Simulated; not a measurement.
Born–Oppenheimer molecular dynamics of BH4NO (7 atoms, charge 0, multiplicity 1). It starts from a relaxed structure.

These are results of an electronic-structure code, RKS BLYP-D4/def2-SVP, not measurements.

```json
{"ensemble": "NVT, Langevin thermostat", "time step": "0.5 fs", "steps asked": "300", "set temperature": "400 K", "friction": "0.05 /fs", "seed": "417092"}
```

Frames 2.5 fs apart, positions in Å, forces in eV/Å.

Velocities at 40 fs (Å/ps):

```
B -3.31 3.47 -7.51
N -12.62 -9.83 -1.61
H -9.09 0.32 -2.88
H 20.85 7.36 12.58
O 0.11 -4.75 2.84
H 8.05 2.94 -4.26
H 7.91 -5.80 2.04
```

```xyz
7
Properties=species:S:1:pos:R:3:forces:R:3 time_fs=40 energy_less_start_eV=0.232 T=338
B 0.026 -0.228 0.046 -1.93 0.58 1.17
N -0.252 -0.240 1.495 -0.21 0.14 -2.20
H -1.133 0.105 1.929 0.76 -0.36 -0.53
H 0.568 -0.133 2.065 0.54 0.03 0.87
O 1.281 -0.322 -0.482 0.42 0.18 -0.72
H 1.212 -0.108 -1.452 0.25 -0.39 0.94
H -0.918 -0.051 -0.751 0.18 -0.17 0.47
7
Properties=species:S:1:pos:R:3:forces:R:3 time_fs=42.5 energy_less_start_eV=0.297 T=242
B 0.025 -0.217 0.033 -1.73 0.26 1.99
N -0.281 -0.259 1.485 3.32 0.21 -1.02
H -1.116 0.111 1.925 -0.25 0.04 -0.13
H 0.607 -0.116 2.091 -1.82 -0.37 -0.82
O 1.282 -0.333 -0.475 0.54 0.23 -0.58
H 1.235 -0.104 -1.437 0.23 -0.37 0.70
H -0.907 -0.061 -0.724 -0.29 0.00 -0.13
7
Properties=species:S:1:pos:R:3:forces:R:3 time_fs=45 energy_less_start_eV=0.302 T=189
B 0.023 -0.213 0.033 -1.30 0.07 2.25
N -0.297 -0.272 1.476 3.90 -0.28 -1.72
H -1.093 0.123 1.918 -1.16 0.46 0.32
H 0.591 -0.141 2.041 -1.27 -0.29 -0.24
O 1.285 -0.338 -0.466 0.44 0.03 0.48
H 1.266 -0.106 -1.405 0.15 -0.14 -0.32
H -0.902 -0.060 -0.681 -0.77 0.15 -0.77
7
Properties=species:S:1:pos:R:3:forces:R:3 time_fs=47.5 energy_less_start_eV=0.300 T=258
B 0.013 -0.211 0.040 -1.61 0.16 1.22
N -0.307 -0.282 1.467 -0.85 0.07 -2.59
H -1.133 0.129 1.935 0.40 -0.32 -0.58
H 0.518 -0.169 1.969 1.99 0.14 2.02
O 1.288 -0.334 -0.450 0.16 0.04 0.47
H 1.294 -0.108 -1.394 0.08 -0.15 -0.14
H -0.930 -0.036 -0.693 -0.17 0.04 -0.40
7
Properties=species:S:1:pos:R:3:forces:R:3 time_fs=50 energy_less_start_eV=0.228 T=450
B 0.000 -0.208 0.059 -1.71 0.46 -1.12
N -0.325 -0.285 1.448 1.10 0.25 -0.44
H -1.142 0.120 1.924 0.22 -0.25 -0.47
H 0.540 -0.186 1.987 -0.11 -0.15 0.66
O 1.294 -0.331 -0.431 -0.25 0.17 0.08
H 1.336 -0.113 -1.391 -0.11 -0.27 0.61
H -0.970 -0.003 -0.767 0.86 -0.21 0.69
7
Properties=species:S:1:pos:R:3:forces:R:3 time_fs=52.5 energy_less_start_eV=0.315 T=359
B -0.028 -0.200 0.076 0.06 0.33 -3.01
N -0.336 -0.284 1.426 2.64 0.32 2.34
H -1.141 0.116 1.905 -0.21 -0.13 -0.28
H 0.557 -0.206 2.059 -1.96 -0.33 -1.10
O 1.304 -0.330 -0.410 -1.06 -0.06 1.79
H 1.376 -0.139 -1.345 -0.13 0.04 -0.74
H -0.941 -0.011 -0.818 0.67 -0.16 0.99
7
Properties=species:S:1:pos:R:3:forces:R:3 time_fs=55 energy_less_start_eV=0.232 T=411
B -0.058 -0.184 0.080 2.09 -0.12 -3.20
N -0.333 -0.281 1.415 0.95 0.24 2.48
H -1.150 0.092 1.891 -0.39 -0.13 -0.22
H 0.487 -0.248 2.066 -0.61 -0.21 -0.50
O 1.310 -0.330 -0.389 -1.54 0.12 1.53
H 1.403 -0.157 -1.333 -0.20 -0.02 -0.36
H -0.888 -0.033 -0.799 -0.30 0.11 0.27
7
Properties=species:S:1:pos:R:3:forces:R:3 time_fs=57.5 energy_less_start_eV=0.340 T=337
B -0.075 -0.180 0.060 3.54 -0.47 -0.78
N -0.327 -0.275 1.419 -2.55 0.60 -0.02
H -1.179 0.087 1.884 0.22 -0.40 -0.60
H 0.394 -0.291 2.073 2.09 -0.20 1.49
O 1.312 -0.327 -0.362 -1.40 0.42 -0.90
H 1.421 -0.195 -1.362 -0.38 -0.30 1.77
H -0.852 -0.044 -0.774 -1.51 0.34 -0.97
7
Properties=species:S:1:pos:R:3:forces:R:3 time_fs=60 energy_less_start_eV=0.147 T=561
B -0.072 -0.184 0.031 2.67 -0.30 0.54
N -0.328 -0.271 1.427 -1.55 0.69 -0.08
H -1.203 0.102 1.856 0.57 -0.51 -0.56
H 0.392 -0.325 2.135 0.60 -0.09 0.07
O 1.312 -0.316 -0.339 -1.48 0.11 0.20
H 1.424 -0.257 -1.306 -0.06 -0.06 0.13
H -0.884 -0.029 -0.816 -0.75 0.16 -0.30
7
Properties=species:S:1:pos:R:3:forces:R:3 time_fs=62.5 energy_less_start_eV=0.264 T=423
B -0.051 -0.192 0.001 0.34 0.16 1.20
N -0.331 -0.264 1.428 0.67 0.24 0.39
H -1.204 0.085 1.837 0.02 -0.23 -0.23
H 0.418 -0.336 2.203 -1.15 0.11 -1.78
O 1.306 -0.306 -0.312 -1.02 -0.05 1.76
H 1.393 -0.314 -1.242 0.50 -0.04 -2.28
H -0.934 -0.008 -0.900 0.63 -0.20 0.95
7
Properties=species:S:1:pos:R:3:forces:R:3 time_fs=65 energy_less_start_eV=0.292 T=425
B -0.034 -0.202 -0.022 -1.46 0.38 2.22
N -0.338 -0.257 1.434 1.29 -0.10 -1.51
H -1.206 0.032 1.833 -1.02 0.19 0.22
H 0.402 -0.314 2.177 -0.54 0.03 -1.05
O 1.296 -0.292 -0.286 0.57 -0.36 -1.92
H 1.401 -0.391 -1.272 0.24 0.15 0.93
H -0.942 -0.026 -0.932 0.92 -0.29 1.11
7
Properties=species:S:1:pos:R:3:forces:R:3 time_fs=67.5 energy_less_start_eV=0.313 T=418
B -0.031 -0.198 -0.029 -1.30 0.18 3.13
N -0.341 -0.252 1.440 -2.14 0.51 -3.02
H -1.267 0.006 1.856 0.97 -0.32 -0.50
H 0.399 -0.295 2.094 1.15 -0.05 1.03
O 1.302 -0.274 -0.263 0.99 -0.60 -2.78
H 1.435 -0.445 -1.260 0.06 0.42 1.78
H -0.904 -0.066 -0.894 0.27 -0.13 0.36
```

Of the whole run (150 fs, mean temperature of the second half 365 K): A run of 0.15 ps of so small a system gives no equilibrium averages.

Time of the run: 2.9 min on 1 thread of Intel(R) Xeon(R) 6975P-C (Granite Rapids), on a shared host, peak memory 0.12 GiB.
